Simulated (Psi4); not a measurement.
**Si2H6 (disilane) at CAM-B3LYP/aug-cc-pVDZ**

What is the energy change on altering one bond length of Si2H6 (disilane) at CAM-B3LYP/aug-cc-pVDZ? 

Program for the calculation: Psi4 1.11.

3 further runs of the same task are left out: 2 that didn't finish, 1 set aside as unsound or not needed. Runs told in other sessions of the task aren't counted.

## 1. The molecule

Si2H6: 8 atoms, total charge 0, spin state singlet. As SMILES, `[SiH3][SiH3]`. The coordinates come from a PBE0-D4/def2-TZVP relaxation.

Bond lengths: Si1–Si2 2.338 Å, Si1–H3 1.488 Å, Si1–H4 1.488 Å, Si1–H5 1.488 Å, Si2–H6 1.488 Å, Si2–H7 1.488 Å, Si2–H8 1.488 Å. Some angles: Si1–Si2–H6 110.3°, Si1–Si2–H7 110.3°, Si1–Si2–H8 110.3°, Si2–Si1–H3 110.3°, Si2–Si1–H4 110.3°, Si2–Si1–H5 110.3°, H6–Si2–H7 108.7°, H6–Si2–H8 108.7°, H7–Si2–H8 108.7°, H3–Si1–H4 108.7°.

## 2. Energy and gradient at CAM-B3LYP/aug-cc-pVDZ

The input, h6si2.inp:

```
memory 1600 mb

molecule molecule1 {
  0 1
  Si    -0.340500     0.490200    -1.004900
  Si     0.363500    -0.504400     0.991000
  H      0.833900     0.948200    -1.794900
  H     -1.112900    -0.483900    -1.821900
  H     -1.208000     1.664100    -0.717900
  H      1.139000     0.468600     1.806300
  H      1.228100    -1.680500     0.704000
  H     -0.811000    -0.959200     1.782600
  symmetry c1
}

set {
  basis aug-cc-pVDZ
  reference rks
  puream true
  e_convergence 1e-09
  d_convergence 1e-08
  scf_type pk
  dft_radial_points 99
  dft_spherical_points 590
}

result, w = gradient('cam-b3lyp', return_wfn=True)
oeprop(w, 'MULLIKEN_CHARGES', 'DIPOLE', 'LOWDIN_CHARGES', title='CAM-B3LYP')
```

Launch:

```bash
$ psi4 h6si2.inp h6si2.out -n 1
```

h6si2.out:

```text
[...]
  Running in c1 symmetry.
[...]
  Nuclear repulsion =   90.773081159957201
[...]
  Multiplicity = 1
[...]
  Nalpha       = 17
  Nbeta        = 17
[...]
    Number of basis functions: 108
[...]
   @RKS iter   1:  -582.52915867633328   -5.29179e-01   1.98624e-03 DIIS/ADIIS
[...]
   @RKS iter   8:  -582.56855647858833   -2.70575e-11   4.55971e-09 DIIS
[...]
    Orbital Energies [Eh]
    ---------------------
    Doubly Occupied:
       1A    -66.212738     2A    -66.212734     3A     -5.361617
       4A     -5.361589     5A     -3.720383     6A     -3.720180
       7A     -3.720180     8A     -3.720125     9A     -3.720125
      10A     -3.719805    11A     -0.652538    12A     -0.583817
      13A     -0.429585    14A     -0.429578    15A     -0.402091
      16A     -0.402084    17A     -0.355420
[...]
  @RKS Final Energy:  -582.56855647858833
   => Energetics <=
    Nuclear Repulsion Energy =             90.7730811599572007
    One-Electron Energy =                -986.3346926122604827
    Two-Electron Energy =                 346.1944446490527980
    DFT Exchange-Correlation Energy =     -33.2013896753377935
    Empirical Dispersion Energy =           0.0000000000000000
    VV10 Nonlocal Energy =                  0.0000000000000000
    Total Energy =                       -582.5685564785883344
[...]
  -Total Gradient:
     Atom            X                  Y                   Z
    ------   -----------------  -----------------  -----------------
       1        0.000075845536    -0.000129700423     0.000260359782
       2       -0.000095439487     0.000150716009    -0.000237422821
       3       -0.001348095006    -0.000534122853     0.000926045838
       4        0.000905686642     0.001122938895     0.000961611971
       5        0.001011410341    -0.001371564428    -0.000317465138
       6       -0.000909387278    -0.001132505505    -0.000971986842
       7       -0.001002198573     0.001357284095     0.000316625598
       8        0.001362182651     0.000536952114    -0.000937773528
[...]
 Multipole Moments:
 ------------------------------------------------------------------------------------
     Multipole            Electronic (a.u.)      Nuclear  (a.u.)        Total (a.u.)
 ------------------------------------------------------------------------------------
 L = 1.  Multiply by 2.5417464519 to convert [e a0] to [Debye]
 Dipole X            :         -0.0001260            0.0000845           -0.0000415
 Dipole Y            :          0.0001295           -0.0000845            0.0000450
 Dipole Z            :          0.0001334           -0.0000845            0.0000488
 Magnitude           :                                                    0.0000783
[...]
  Mulliken Charges: (a.u.)
   Center  Symbol    Alpha    Beta     Spin     Total
       1    SI     7.56425  7.56425  0.00000 -1.12849
       2    SI     7.56426  7.56426  0.00000 -1.12853
       3     H     0.31193  0.31193  0.00000  0.37614
       4     H     0.31191  0.31191  0.00000  0.37618
       5     H     0.31191  0.31191  0.00000  0.37617
       6     H     0.31189  0.31189  0.00000  0.37622
       7     H     0.31194  0.31194  0.00000  0.37612
       8     H     0.31190  0.31190  0.00000  0.37619
   Total alpha = 17.00000, Total beta = 17.00000, Total charge = -0.00000
[...]
```

Wall time 1.8 min (1 thread of Intel Xeon Platinum 8375C at 2.90GHz (Ice Lake), shared host); peak memory 0.81 GiB.

## 3. The distorted shape: the energy at CAM-B3LYP/aug-cc-pVDZ

The input, job.py:

```python
import psi4

psi4.set_memory('1600 MB')
psi4.set_num_threads(1)
psi4.core.set_output_file('run.log', False)

mol = psi4.geometry("""
0 1
Si
Si 1 2.338474
H 1 1.487642 2 110.27517
H 1 1.487603 3 108.6533 2 -120.97328
H 1 1.933899 4 108.65663 3 118.05401
H 2 1.487563 1 110.27548 4 179.84798
H 2 1.487654 6 108.65434 1 120.97376
H 2 1.48759 6 108.6583 7 118.05217
symmetry c1
""")

options = {'puream': True, 'e_convergence': 1e-09, 'd_convergence': 1e-08, 'scf_type': 'pk', 'dft_radial_points': 99, 'dft_spherical_points': 590}
psi4.set_options(options)

result, w = psi4.energy("cam-b3lyp/aug-cc-pVDZ", return_wfn=True)
psi4.oeprop(w, "WIBERG_LOWDIN_INDICES", "QUADRUPOLE", "DIPOLE")
print('E =', round(result, 9))
```

Launch:

```bash
$ python job.py
```

run.log:

```text
[...]
  Running in c1 symmetry.
[...]
  Nuclear repulsion =   89.313739167235028
[...]
  Multiplicity = 1
[...]
  Nalpha       = 17
  Nbeta        = 17
[...]
    Number of basis functions: 108
[...]
   @RKS iter   1:  -582.48883434206471   -5.90574e-01   2.01102e-03 DIIS/ADIIS
[...]
   @RKS iter   9:  -582.53266951736271   -1.23919e-11   6.24599e-09 DIIS
[...]
    Orbital Energies [Eh]
    ---------------------
    Doubly Occupied:
       1A    -66.238946     2A    -66.218315     3A     -5.382405
       4A     -5.367001     5A     -3.742091     6A     -3.740792
       7A     -3.740684     8A     -3.725640     9A     -3.725507
      10A     -3.725466    11A     -0.651979    12A     -0.579122
      13A     -0.434857    14A     -0.424121    15A     -0.407144
      16A     -0.376832    17A     -0.352004
[...]
  @RKS Final Energy:  -582.53266951736271
   => Energetics <=
    Nuclear Repulsion Energy =             89.3137391672350276
    One-Electron Energy =                -983.1687350478653116
    Two-Electron Energy =                 344.4604717303856773
    DFT Exchange-Correlation Energy =     -33.1381453671181063
    Empirical Dispersion Energy =           0.0000000000000000
    VV10 Nonlocal Energy =                  0.0000000000000000
    Total Energy =                       -582.5326695173628195
[...]
 Multipole Moments:
 ------------------------------------------------------------------------------------
     Multipole            Electronic (a.u.)      Nuclear  (a.u.)        Total (a.u.)
 ------------------------------------------------------------------------------------
 L = 1.  Multiply by 2.5417464519 to convert [e a0] to [Debye]
 Dipole X            :          0.5217925           -0.3063638            0.2154287
 Dipole Y            :          0.3012010           -0.1768539            0.1243471
 Dipole Z            :          0.2729951           -0.1307416            0.1422536
 Magnitude           :                                                    0.2865446
 L = 2.  Multiply by 1.3450342976 to convert [e a0^2] to [Debye ang]
 Quadrupole XX       :        -48.6294243           24.4487877          -24.1806366
 Quadrupole XY       :         -2.3439109            2.0713224           -0.2725885
[...]
```

Standard output:

```text
E = -582.532669517
```

Run time: 53 s. Hardware: 1 thread of Intel Xeon Platinum 8375C at 2.90GHz (Ice Lake), shared host; peak memory 0.81 GiB.

## 4. Results

Level: CAM-B3LYP/aug-cc-pVDZ.

| quantity | value |
| --- | --- |
| first shape: total energy | -582.56856 Eh |
| first shape: dipole moment | 0.00 D |
| first shape: HOMO energy | -9.67 eV |
| first shape: LUMO energy | 0.34 eV |
| first shape: HOMO–LUMO gap | 10.01 eV |
| first shape: largest force on an atom | 0.090 eV/Å |
| distorted shape: total energy | -582.53267 Eh |
| distorted shape: dipole moment | 0.73 D |
| distorted shape: HOMO energy | -9.58 eV |
| distorted shape: LUMO energy | -0.05 eV |
| distorted shape: HOMO–LUMO gap | 9.53 eV |
| energy change with the Si1–H5 bond stretched from 1.488 to 1.934 Å | 0.977 eV |

What this shows: With the Si1–H5 bond stretched from 1.488 to 1.934 Å the energy rises by 0.98 eV (94.2 kJ/mol). The first shape isn't relaxed at this level, so the change isn't measured from a minimum. Mulliken charges (first shape) run from -1.13 on Si2 to +0.38 on H6; in a basis this large or diffuse they mean little.
